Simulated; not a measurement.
Input file:

```yaml
crystal:
  periodic: [false, false, false]
  atoms:
    - {symbol: C, position_ang: [0.000000, 0.000000, 0.000000]}
    - {symbol: P, position_ang: [0.000000, 0.000000, 2.111000]}
basis:
  gaussian: {orbitals: 6-31G}
magnetization: {spin_polarized: true, initial_magnetization: 1}
correlation: {method: ccsdtq, electrons: outside_noble_gas}
```

```sh
$ dft run in.yaml --threads 1 --pin off --events-out ev --progress --plain --max-ram 2393MiB
```

**Question.** Roughly how long does this take on 1 thread of AMD EPYC 9B14, shared host, and how much host memory?

**Answer.** 77 s wall and 0.32 GiB.

```
453 factors; integrals over basis functions are off by at most 4.3e-8 eV
mean field evaluation 1: about -10293.0781 eV, gradient 9.8e0 eV
mean field evaluation 2: about -10293.1164 eV, gradient 9.8e0 eV
mean field evaluation 4: about -10293.9794 eV, gradient 1.4e0 eV
mean field evaluation 8: about -10294.1754 eV, gradient 8.4e-1 eV
mean field evaluation 16: about -10295.8806 eV, gradient 7.6e-3 eV
mean field evaluation 32: about -10295.9716 eV, gradient 4.9e-6 eV
mean field evaluation 64: about -10295.9669 eV, gradient 3.9e-1 eV
mean field evaluation 96: about -10294.4292 eV, gradient 1.6e0 eV
mean field evaluation 128: about -10295.3338 eV, gradient 5.2e0 eV
mean field evaluation 160: about -10295.8152 eV, gradient 6.9e-2 eV
...
cycle   6  -3.07706174 eV  change    2.8e-8 eV  update   1.2e-6
cycle   7  -3.07706143 eV  change    3.2e-7 eV  update   1.1e-6
cycle   8  -3.07706100 eV  change    4.3e-7 eV  update   1.1e-6
cycle   9  -3.07706024 eV  change    7.6e-7 eV  update   1.0e-6
cycle  10  -3.07705964 eV  change    6.0e-7 eV  update   9.0e-7
cycle  11  -3.07705842 eV  change    1.2e-6 eV  update   8.3e-7
cycle  12  -3.07705758 eV  change    8.4e-7 eV  update   7.0e-7
cycle  13  -3.07705670 eV  change    8.8e-7 eV  update   5.9e-7
cycle  14  -3.07705531 eV  change    1.4e-6 eV  update   4.9e-7
cycle  15  -3.07705474 eV  change    5.6e-7 eV  update   2.8e-7
Total energy: -10299.42126925 eV, -378.4967504464 hartree
```

For the same geometry and basis full CI lies 28.5 meV lower. The determinant has ⟨S²⟩ = 2.52, so this isn't a pure spin state. By full CI's occupations no single determinant describes the state well.
